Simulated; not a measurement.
Spectroscopic constants of CF, multiplicity 2 (the spin of the measured ground state).

D_e counts from the fitted minimum to each atom's lowest state at the same level, without counterpoise.

Frozen-core correlation.

Programs: an electronic-structure code with Gaussian orbitals. Each number belongs to the level named beside it.

Q: Give the bond energy D_e at the level CCSD/aug-cc-pVTZ.

A: 123.8 kcal/mol

Q: Give the bond energy D_e at the level r2SCAN/def2-TZVPP.

A: 134.6 kcal/mol

Q: Give the bond energy D_e at the level wB97X-V/def2-TZVPP.

A: 134.9 kcal/mol
